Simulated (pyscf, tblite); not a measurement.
## Routes from H₂C=C=O (SMILES C=C=O)

Candidate steps break at most two bonds and form at most two. Each was searched with GFN2-xTB (tblite) first. Structures and frequencies: ωB97X-D3(BJ)/def2-SVP in PySCF. MP2 and CC: frozen core, UHF for open shells. ΔMP2 is the change of the MP2 total energy from the triple- to the quadruple-zeta basis. Energies: CCSD(T)/def2-TZVPP + ΔMP2(QZVPP), eV, from the reactant's lowest minimum found, singlet surface.

```json
[
 {"products": "cyclic C₂H₂O (SMILES [C]1CO1) [singlet]", "type": "ring closure", "ΔE‡": "3.67", "ΔE": "+2.64", "ΔG‡ 298 K": "3.53", "ΔG‡ 900 K": "3.46", "ν‡ (cm⁻¹)": "546i"},
 {"products": "HC≡C–OH", "type": "hydrogen shift", "ΔE‡": "4.20", "ΔE": "+1.45", "ΔG‡ 298 K": "4.04", "ΔG‡ 900 K": "3.98", "ν‡ (cm⁻¹)": "1933i"}
]
```

Candidates without a barrier in the table, with how the search ended (this doesn't prove that no direct saddle exists):
- SMILES C1=CO1: search ended at ωB97X-D3(BJ) on a saddle between H₂C=C=O and :HC–CH=O, which lies lower in energy at that level than both saddles in the table
- CH₂ + CO: products over 85 kcal/mol up at GFN2-xTB; not searched further
- :HC–CH=O: its own search ended at GFN2-xTB on a saddle that leads to C1=CO1 there, but the ωB97X-D3(BJ) saddle named for C1=CO1 is a direct route to it

Plain bond fissions and candidates not yet searched are not listed, and one of them may be faster. Each barrier is that of the saddle found; lower ones may exist. A restricted solution here is unstable towards spin polarisation, so biradical character is likely and single-reference numbers are less safe. The CCSD(T) − MP2 part came from the unnamed code, without density fitting, on the same reference. The largest closed-shell T1 diagnostic is 0.033, which may signal static correlation.
